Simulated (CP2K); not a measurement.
# C2H6S2 (dimethyl disulfide): GFN1-xTB, part 2 of 2

CP2K 2026.2. Earlier steps stand in the parts before.

## (3) The triplet

Input file qs.inp:

```
&FORCE_EVAL
   METHOD QUICKSTEP
   &DFT
      MULTIPLICITY 3
      UKS T
      ! Quickstep
      &QS
         METHOD XTB
         EPS_DEFAULT 1.0E-10
         &XTB
            GFN_TYPE 1
            CHECK_ATOMIC_CHARGES F
         &END XTB
      &END QS
      ! cluster boundary conditions
      &POISSON
         PERIODIC NONE
         POISSON_SOLVER ANALYTIC
      &END POISSON
      ! SCF settings
      &SCF
         SCF_GUESS ATOMIC
         EPS_SCF 1.0E-06
         MAX_SCF 40
         &OT
            MINIMIZER CG
            PRECONDITIONER FULL_SINGLE_INVERSE
         &END OT
         &OUTER_SCF
            EPS_SCF 1.0E-06
            MAX_SCF 10
         &END OUTER_SCF
      &END SCF
      ! extra output
      &PRINT
         &MOMENTS
            PERIODIC F
            REFERENCE COM
            MAX_MOMENT 1
         &END MOMENTS
         &MO_CUBES
            NLUMO 3
            NHOMO -1
            WRITE_CUBE F
         &END MO_CUBES
         &HIRSHFELD OFF
         &END HIRSHFELD
      &END PRINT
   &END DFT
   &SUBSYS
      ! box in angstrom
      &CELL
         ABC 15.2 16.8 14.2
         PERIODIC NONE
      &END CELL
      &COORD
         C     -1.051300     1.501800    -0.317200
         S      0.740400     1.356700    -0.153900
         S      0.967800    -0.119700     1.216900
         C      0.915200    -1.624600     0.221900
         H     -1.485400     0.595200    -0.738400
         H     -1.506100     1.726500     0.646700
         H     -1.228700     2.332500    -1.004300
         H      1.095800    -2.452600     0.911400
         H     -0.061400    -1.758100    -0.243200
         H      1.696600    -1.608900    -0.536800
      &END COORD
      &TOPOLOGY
         &CENTER_COORDINATES
         &END CENTER_COORDINATES
      &END TOPOLOGY
   &END SUBSYS
&END FORCE_EVAL

&GLOBAL
   PROJECT_NAME qs
   RUN_TYPE ENERGY
   PRINT_LEVEL MEDIUM
&END GLOBAL
```

Launch:

```bash
$ OMP_NUM_THREADS=1 cp2k.psmp -i qs.inp -o qs.out
```

Standard output:

```text
CP2K| version string:                                       CP2K version 2026.2
 CP2K| Input file name                                                    qs.inp

 GLOBAL| Basis set file name                                           BASIS_SET
 GLOBAL| Potential file name                                           POTENTIAL
 GLOBAL| Coordinate file name                                      __STD_INPUT__
 GLOBAL| Method name                                                        CP2K
 GLOBAL| Project name                                                         qs
 GLOBAL| Run type                                                         ENERGY
 GLOBAL| FFT library                                                       FFTW3
 GLOBAL| Diagonalization library                                       ScaLAPACK
 GLOBAL| Global print level                                               MEDIUM
 GLOBAL| Total number of message passing processes                             1
 GLOBAL| Number of threads for this process                                    1
 GLOBAL| CPU model name            Intel(R) Xeon(R) Platinum 8375C CPU @ 2.90GHz

 CELL| Volume [angstrom^3]:                                          3626.112000
 CELL| Vector a [angstrom]:      15.200     0.000     0.000   |a| =    15.200000
 CELL| Vector b [angstrom]:       0.000    16.800     0.000   |b| =    16.800000
 CELL| Vector c [angstrom]:       0.000     0.000    14.200   |c| =    14.200000
 CELL| Angle (b,c), alpha [degree]:                                    90.000000
 CELL| Angle (a,c), beta  [degree]:                                    90.000000
 CELL| Angle (a,b), gamma [degree]:                                    90.000000
 CELL| Numerically orthorhombic:                                             YES
 CELL| Periodicity                                                          NONE

 GENERATE|  Preliminary Number of Bonds generated:                             0
 GENERATE|  Achieved consistency in connectivity generation.

 xTB| Parameter file                                             xTB1_parameters
 xTB| Basis expansion STO-NG                                                   6
 xTB| Basis expansion STO-NG for Hydrogen                                      4
 xTB| Repulsive pair potential accuracy                               0.1000E-09
 xTB| Repulsive enhancement factor                                      0.000000
 xTB| Halogen interaction potential                                            T
 xTB| Halogen interaction potential cutoff radius                         20.000
 xTB| Nonbonded interactions                                                   F
 xTB| vdW potential type:                                              DFTD3(BJ)
 xTB| D3 Dispersion: Parameter                                         dftd3.dat
 xTB| Huckel constants ks kp kd                        1.850     2.250     2.000
 xTB| Huckel constants ksp k2sh                                  2.080     2.850
 xTB| Mataga-Nishimoto exponent                                            2.000
 xTB| Repulsion potential exponent                                         1.500
 xTB| Coordination number scaling kcn(s) kcn(p) kc     0.006    -0.003    -0.005
 xTB| Electronegativity scaling                                           -0.007
 xTB| Halogen potential scaling kxr kx2                          1.300     0.440
 xTB| SCC mixer:                                                       AUTO
 xTB| tblite accuracy:                                                 1.000E+00
 xTB| tblite SCC mixer damping:                                            0.400
 xTB| tblite SCC mixer iterations:                                           250
 xTB| tblite SCC mixer memory:                                               250
 xTB| tblite SCC mixer solver:                                         GVD
 xTB| tblite SCC mixer omega0:                                         1.000E-02
 xTB| tblite SCC mixer min weight:                                     1.000E+00
 xTB| tblite SCC mixer max weight:                                     1.000E+05
 xTB| tblite SCC mixer weight factor:                                  1.000E-02

 vdW POTENTIAL|                                                   Pair Potential
 vdW POTENTIAL|          DFT-D3 (Version 3.1)
 vdW POTENTIAL|          Potential Form: S. Grimme et al, JCP 132: 154104 (2010)
 vdW POTENTIAL|          BJ Damping: S. Grimme et al, JCC 32: 1456 (2011)
 vdW POTENTIAL|          Cutoff Radius [Bohr]:                             15.00
 vdW POTENTIAL|          s6 Scaling Factor:                               1.0000
 vdW POTENTIAL|          a1 Damping Factor:                               0.6300
 vdW POTENTIAL|          s8 Scaling Factor:                               2.4000
 vdW POTENTIAL|          a2 Damping Factor:                               5.0000
 vdW POTENTIAL|          Cutoff for CN calculation:                   0.1000E-05

 ATOMIC KIND INFORMATION

  1. Atomic kind: C                                     Number of atoms:       2

     Orbital Basis Set                                             Carbon_STO-6G

       Number of orbital shell sets:                                           2
       Number of orbital shells:                                               2
       Number of primitive Cartesian functions:                               12
       Number of Cartesian basis functions:                                    4
       Number of spherical basis functions:                                    4
       Norm type:                                                              2

[... 99 lines left out ...]
 Spin 2

 Number of electrons:                                                         12
 Number of occupied orbitals:                                                 12
 Number of molecular orbitals:                                                12

 Number of orbital functions:                                                 38
 Number of independent orbital functions:                                     38

 SCF WAVEFUNCTION OPTIMIZATION

  ----------------------------------- OT ---------------------------------------
  Minimizer      : CG                  : conjugate gradient
  Preconditioner : FULL_SINGLE_INVERSE : inversion of
                                         H + eS - 2*(Sc)(c^T*H*c+const)(Sc)^T
  Precond_solver : DEFAULT
  Line search    : 2PNT                : 2 energies, one gradient
  stepsize       :    0.08000000                  energy_gap     :    0.08000000
  eps_taylor     :   0.10000E-15                  max_taylor     :             4
  ----------------------------------- OT ---------------------------------------

  Step     Update method      Time    Convergence         Total energy    Change
  ------------------------------------------------------------------------------
     1 OT CG       0.80E-01    0.0     0.02308470       -14.6620944821 -1.47E+01
     - OT LS       0.82E-01    0.0                      -14.6836049468
     2 OT CG       0.82E-01    0.0     0.00525977       -14.6836131132 -2.15E-02
[... 31 lines of this table left out ...]
    18 OT CG       0.14E+00    0.0     0.00000066       -14.6858267313 -1.03E-10

  *** SCF run converged in    18 steps ***

  Core Hamiltonian energy:                                    -14.80881521263699
  Repulsive potential energy:                                   0.12214566063099
  Electronic energy:                                            0.00446823226919
  DFTB3 3rd order energy:                                      -0.00003938626680
  Dispersion energy:                                           -0.00358602526932
  Correction for halogen bonding:                               0.00000000000000

  Total energy:                                               -14.68582673127293

  outer SCF iter =    1 RMS gradient =   0.66E-06 energy =        -14.6858267313
  outer SCF loop converged in   1 iterations or   35 steps

 MULLIKEN POPULATION ANALYSIS

 # Atom  Element  Kind  Atomic population (alpha,beta)   Net charge  Spin moment
      1   C          1           2.030314     1.989318    -0.019632     0.040996
      4   C          1           2.030305     1.989311    -0.019616     0.040995
      2   S          2           3.492356     2.580617    -0.072973     0.911739
[... 6 lines of this table left out ...]
     10   H          3           0.489419     0.473839     0.036742     0.015580
 # Total charge and spin        14.000000    12.000000     0.000000

 TB_DIPOLE| Dipole type                                             non-periodic
 TB_DIPOLE| Ref. Point [Bohr]      15.21782671      16.72973191      13.85749177
 TB_DIPOLE| Moment [a.u.]          -0.31760954      -0.23428042      -0.19949065
 TB_DIPOLE| Moment [Debye]         -0.80728284      -0.59548138      -0.50705462
 TB_DIPOLE| Derivative [a.u.]       0.00000000       0.00000000       0.00000000

 -------------------------------------------------------------------------------
 ----                             MULTIGRID INFO                            ----
 -------------------------------------------------------------------------------
 total grid count     :          2162              cutoff [a.u.]            1.00

 PW_GRID| Information for grid number                                          2
 PW_GRID| Cutoff [a.u.]                                                      1.0
 PW_GRID| spherical cutoff:                                                   NO
 PW_GRID|   Bounds   1             -7       7                Points:          15
 PW_GRID|   Bounds   2             -7       7                Points:          15
 PW_GRID|   Bounds   3             -7       7                Points:          15
 PW_GRID| Volume element (a.u.^3)   7.250         Volume (a.u.^3)     24470.2170
 PW_GRID| Grid span                                                    FULLSPACE

 POISSON| Solver                                                        ANALYTIC
 POISSON| Periodicity                                                       NONE

  Eigenvalues of the occupied subspace spin            1
 ---------------------------------------------
      -0.87257594     -0.83458912     -0.63357509     -0.63065187
      -0.54365957     -0.53473259     -0.53396167     -0.52383636
      -0.50432741     -0.49207338     -0.45769417     -0.39356630
      -0.38804281     -0.22134575
 Fermi Energy [eV] :   -6.023124

  Eigenvalues of the occupied subspace spin            2
 ---------------------------------------------
      -0.87257594     -0.83458912     -0.63357509     -0.63065187
      -0.54365957     -0.53473259     -0.53396167     -0.52383636
      -0.50432741     -0.49207338     -0.45769417     -0.39356630
 Fermi Energy [eV] :  -10.709484

 ENERGY| Total FORCE_EVAL ( QS ) energy [hartree]            -14.685826731272927

 MEMORY| Estimated peak process memory [MiB]                                 204

 -------------------------------------------------------------------------------
 ----                             MULTIGRID INFO                            ----
 -------------------------------------------------------------------------------
 total grid count     :         10802              cutoff [a.u.]            1.00

 -------------------------------------------------------------------------------
 -                                                                             -
 -                                T I M I N G                                  -
 -                                                                             -
 -------------------------------------------------------------------------------
 SUBROUTINE                       CALLS  ASD         SELF TIME        TOTAL TIME
                                MAXIMUM       AVERAGE  MAXIMUM  AVERAGE  MAXIMUM
 CP2K                                 1  1.0    0.005    0.005    0.506    0.506
 qs_energies                          1  2.0    0.000    0.000    0.439    0.439
 scf_env_do_scf                       1  3.0    0.000    0.000    0.426    0.426
 scf_env_do_scf_inner_loop           35  4.0    0.002    0.002    0.406    0.406
 qs_scf_new_mos                      35  5.0    0.000    0.000    0.384    0.384
 qs_scf_loop_do_ot                   35  6.0    0.000    0.000    0.384    0.384
 ot_scf_mini                         35  7.0    0.000    0.000    0.362    0.362
 dbcsr_multiply_generic            1304 10.0    0.020    0.020    0.350    0.350
 ot_mini                             35  8.0    0.000    0.000    0.203    0.203
 qs_ot_get_derivative                36  9.0    0.000    0.000    0.188    0.188
 make_m2s                          2608 11.0    0.011    0.011    0.174    0.174
 qs_ot_get_derivative_taylor         35 10.0    0.001    0.001    0.153    0.153
 make_images                       2608 12.0    0.025    0.025    0.109    0.109
 qs_ot_get_p                         72  7.9    0.000    0.000    0.103    0.103
 multiply_cannon                   1304 11.0    0.041    0.041    0.080    0.080
 -------------------------------------------------------------------------------

 -------------------------------------------------------------------------------
```

It took 1.3 s on 1 thread of Intel Xeon Platinum 8375C at 2.90GHz (Ice Lake), shared host; peak memory 0.2 GiB.

## (4) Summary of results

This closing draws on all 2 parts.

Level: GFN1-xTB.

| quantity | value |
| --- | --- |
| singlet: total energy | -14.85190 Eh |
| singlet: dipole moment (from atomic charges alone) | 1.02 D |
| singlet: HOMO energy | -10.76 eV |
| singlet: LUMO energy | -6.26 eV |
| singlet: HOMO–LUMO gap | 4.50 eV |
| singlet: dispersion energy | -9.42 kJ/mol |
| triplet: total energy | -14.68583 Eh |
| triplet: dipole moment (from atomic charges alone) | 1.12 D |
| triplet: HOMO energy (highest over α and β) | -6.02 eV |
| triplet: dispersion energy | -9.42 kJ/mol |
| vertical energy of the triplet above the singlet | 4.519 eV |

In words: The method runs without spin polarisation, so open shells lack the exchange term that lowers high spin: such gaps come out too high and can have the wrong sign. At this shape the triplet lies 4.52 eV (104 kcal/mol) above the singlet. The dipole (singlet) comes from point charges on the atoms alone, without atomic dipoles, so it is partial. The dipole (triplet) comes from point charges on the atoms alone, without atomic dipoles, so it is partial.
